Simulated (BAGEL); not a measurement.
# C4H4F+ (SMILES FC[c+]1cc1): HF/3-21G (density fitting with qzvpp-jkfit)

What is the energy change on altering one bond length of C4H4F+ at HF/3-21G (density fitting with qzvpp-jkfit)? 

The calculation is run with BAGEL 1.2.2.

6 further runs of the same task are left out: 6 that didn't finish. Runs told in other sessions of the task aren't counted.

## Step 1: The molecule

C4H4F+ has 9 atoms, charge +1, and is taken as a singlet. SMILES: `FC[c+]1cc1`. The shape is that of a GFN2-xTB optimisation. This is one conformer, not always the lowest.

Bond lengths: F1–C2 1.350 Å, C2–C3 1.438 Å, C3–C4 1.392 Å, C3–C5 1.396 Å, C4–C5 1.364 Å, C2–H6 1.106 Å, C2–H7 1.106 Å, C4–H8 1.071 Å, C5–H9 1.071 Å. Some angles: F1–C2–C3 111.8°, C2–C3–C4 152.5°, C2–C3–C5 148.9°, C4–C3–C5 58.6°, C3–C4–C5 60.9°, C3–C5–C4 60.6°, F1–C2–H6 108.4°, F1–C2–H7 108.4°, C3–C2–H6 110.5°, C3–C2–H7 110.5°.

## Step 2: The energy at HF/3-21G (density fitting with qzvpp-jkfit)

job.json reads:

```json
{ "bagel" : [

{
  "title" : "molecule",
  "basis" : "3-21g",
  "df_basis" : "qzvpp-jkfit",
  "angstrom" : true,
  "geometry" : [
    { "atom" : "F", "xyz" : [    0.171670,    2.069350,   -0.675800 ] },
    { "atom" : "C", "xyz" : [    0.566300,    0.794510,   -0.882190 ] },
    { "atom" : "C", "xyz" : [   -0.031910,   -0.110430,    0.062150 ] },
    { "atom" : "C", "xyz" : [   -0.233110,   -1.378260,    0.600920 ] },
    { "atom" : "C", "xyz" : [   -0.876400,   -0.311270,    1.155860 ] },
    { "atom" : "H", "xyz" : [    1.669520,    0.754920,   -0.811570 ] },
    { "atom" : "H", "xyz" : [    0.298440,    0.508720,   -1.916950 ] },
    { "atom" : "H", "xyz" : [   -0.023350,   -2.427940,    0.579900 ] },
    { "atom" : "H", "xyz" : [   -1.541150,    0.100410,    1.887700 ] }
  ]
},
{ "title" : "hf", "charge" : 1 },
{ "title" : "print", "file" : "orbitals.molden", "orbitals" : true }

]}
```

On the command line:

```sh
$ BAGEL_NUM_THREADS=1 BAGEL job.json > job.out
```

Output:

```text
* using 1 threads per process

  ===============================================================
  ===============================================================

  *** Geometry ***

  { "atom" : "F", "xyz" : [      0.324409,      3.910505,     -1.277077 ] },
  { "atom" : "C", "xyz" : [      1.070152,      1.501406,     -1.667097 ] },
  { "atom" : "C", "xyz" : [     -0.060301,     -0.208682,      0.117446 ] },
  { "atom" : "C", "xyz" : [     -0.440514,     -2.604534,      1.135574 ] },
  { "atom" : "C", "xyz" : [     -1.656156,     -0.588215,      2.184259 ] },
  { "atom" : "H", "xyz" : [      3.154936,      1.426592,     -1.533645 ] },
  { "atom" : "H", "xyz" : [      0.563970,      0.961341,     -3.622510 ] },
  { "atom" : "H", "xyz" : [     -0.044125,     -4.588142,      1.095852 ] },
  { "atom" : "H", "xyz" : [     -2.912351,      0.189747,      3.567236 ] },

  Number of auxiliary basis functions:      449

  Since a DF basis is specified, we compute 2- and 3-index integrals:
    o Being stored without compression. Storage requirement is 0.010 GB

  Number of basis functions:       53
  Number of electrons      :       37

    * METHOD: MOLECULE                             0.24

  *** RHF ***

  === Nuclear Repulsion ===
   152.4636670660

      * DIIS with orbital gradients will be used.

  === RHF iteration (3-21g) ===
      0       -251.34645653          0.02056590           0.04
      1       -251.44189741          0.01033373           0.04
      2       -251.46197615          0.00227291           0.04
      3       -251.46348604          0.00041098           0.04
      4       -251.46353585          0.00014157           0.04
      5       -251.46354421          0.00003978           0.04
      6       -251.46354497          0.00001260           0.04
      7       -251.46354505          0.00000370           0.04
      8       -251.46354505          0.00000156           0.04
      9       -251.46354506          0.00000073           0.04
     10       -251.46354506          0.00000019           0.04
     11       -251.46354506          0.00000007           0.04
     12       -251.46354506          0.00000002           0.04
     13       -251.46354506          0.00000001           0.04
    * SCF iteration converged.

    * Permanent dipole moment:
           (    0.217719,     2.190216,    -0.760777) a.u.

    * METHOD: HF                                   0.70

    * METHOD: PRINT                                0.01

  ===============================================================
```

Run time: 1.1 s. Hardware: 1 thread of Arm Neoverse N1, shared host; peak memory 0.084 GiB.

## Step 3: The distorted shape at the same level

job.json reads:

```json
{ "bagel": [

{
  "title": "molecule",
  "basis": "3-21g",
  "df_basis": "qzvpp-jkfit",
  "angstrom": true,
  "geometry": [
    { "atom": "F", "xyz": [    0.053282,    2.451798,   -0.613884 ] },
    { "atom": "C", "xyz": [    0.566300,    0.794510,   -0.882190 ] },
    { "atom": "C", "xyz": [   -0.031910,   -0.110430,    0.062150 ] },
    { "atom": "C", "xyz": [   -0.233110,   -1.378260,    0.600920 ] },
    { "atom": "C", "xyz": [   -0.876400,   -0.311270,    1.155860 ] },
    { "atom": "H", "xyz": [    1.669520,    0.754920,   -0.811570 ] },
    { "atom": "H", "xyz": [    0.298440,    0.508720,   -1.916950 ] },
    { "atom": "H", "xyz": [   -0.023350,   -2.427940,    0.579900 ] },
    { "atom": "H", "xyz": [   -1.541150,    0.100410,    1.887700 ] }
  ]
},
{
  "title": "hf",
  "charge": 1
},
{
  "title": "print",
  "file": "orbitals.molden",
  "orbitals": true
}

]}
```

On the command line:

```sh
$ BAGEL_NUM_THREADS=1 BAGEL job.json > job.out
```

Output:

```text
* using 1 threads per process

  ===============================================================
  ===============================================================

  *** Geometry ***

  { "atom" : "F", "xyz" : [      0.100688,      4.633227,     -1.160073 ] },
  { "atom" : "C", "xyz" : [      1.070152,      1.501406,     -1.667097 ] },
  { "atom" : "C", "xyz" : [     -0.060301,     -0.208682,      0.117446 ] },
  { "atom" : "C", "xyz" : [     -0.440514,     -2.604534,      1.135574 ] },
  { "atom" : "C", "xyz" : [     -1.656156,     -0.588215,      2.184259 ] },
  { "atom" : "H", "xyz" : [      3.154936,      1.426592,     -1.533645 ] },
  { "atom" : "H", "xyz" : [      0.563970,      0.961341,     -3.622510 ] },
  { "atom" : "H", "xyz" : [     -0.044125,     -4.588142,      1.095852 ] },
  { "atom" : "H", "xyz" : [     -2.912351,      0.189747,      3.567236 ] },

  Number of auxiliary basis functions:      449

  Since a DF basis is specified, we compute 2- and 3-index integrals:
    o Being stored without compression. Storage requirement is 0.010 GB

  Number of basis functions:       53
  Number of electrons      :       37

    * METHOD: MOLECULE                             0.24

  *** RHF ***

  === Nuclear Repulsion ===
   143.9207686627

      * DIIS with orbital gradients will be used.

  === RHF iteration (3-21g) ===
      0       -251.18693661          0.02642592           0.04
      1       -251.32057592          0.01972348           0.04
      2       -251.40021639          0.00296712           0.04
      3       -251.40371927          0.00083201           0.04
      4       -251.40396708          0.00027341           0.04
      5       -251.40401027          0.00009376           0.04
      6       -251.40401480          0.00003887           0.04
      7       -251.40401551          0.00000656           0.04
      8       -251.40401553          0.00000301           0.04
      9       -251.40401554          0.00000152           0.04
     10       -251.40401554          0.00000061           0.04
     11       -251.40401554          0.00000028           0.04
     12       -251.40401554          0.00000013           0.04
     13       -251.40401554          0.00000006           0.04
     14       -251.40401554          0.00000003           0.04
     15       -251.40401554          0.00000001           0.04
    * SCF iteration converged.

    * Permanent dipole moment:
           (    0.104331,     2.703940,    -0.734419) a.u.

    * METHOD: HF                                   0.80

    * METHOD: PRINT                                0.01

  ===============================================================
```

It took 1.2 s on 1 thread of Arm Neoverse N1, shared host; peak memory 0.084 GiB.

## Step 4: Results

At HF/3-21G (density fitting with qzvpp-jkfit):

| quantity | value |
| --- | --- |
| first shape: total energy | -251.46355 Eh |
| first shape: HOMO energy | -18.96 eV |
| first shape: LUMO energy | -3.30 eV |
| first shape: HOMO–LUMO gap | 15.66 eV |
| distorted shape: total energy | -251.40402 Eh |
| distorted shape: HOMO energy | -19.13 eV |
| distorted shape: LUMO energy | -3.49 eV |
| distorted shape: HOMO–LUMO gap | 15.63 eV |
| energy change with the F1–C2 bond stretched from 1.350 to 1.755 Å | 1.620 eV |

In words: With the F1–C2 bond stretched from 1.350 to 1.755 Å the energy rises by 1.62 eV (156 kJ/mol). The first shape isn't relaxed at this level, so the change isn't measured from a minimum.
